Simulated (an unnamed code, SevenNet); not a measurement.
How the lattice constant a of InSe (R3m, No. 160) moves with the method

No measured value is used here.

```
level (code)           value (Å)
---------------------  ---------
SevenNet-l3i5              4.092
LDA (unnamed code)               3.973
PBE (unnamed code)               4.087
PBE-D3(BJ) (unnamed code)          ___
r²SCAN-D4 (unnamed code)         4.029
r²SCAN+rVV10 (unnamed code)        ___
HSE06 (unnamed code)             4.043
```

What belongs in the gaps?


- PBE-D3(BJ) (unnamed code), value (Å): 4.037
- r²SCAN+rVV10 (unnamed code), value (Å): 4.019

SevenNet-l3i5: the stacking is the same as in the first-principles cells, but the layers lie further apart; the potential was trained on PBE data, which lack a dispersion term. LDA: LDA has no dispersion term either, though it tends to give short spacings of layers, chains or molecules. PBE, HSE06: the cell comes from a level without a dispersion term, which matters for the spacing of layers, chains or molecules. K meshes differ between the levels. The unnamed code's density-functional and Hartree–Fock values are scalar-relativistic unless marked +SOC, with PAW data made under PBE.

Machine-learned potentials (SevenNet-l3i5) are trained on DFT data: a solid inside that data is no test of them.
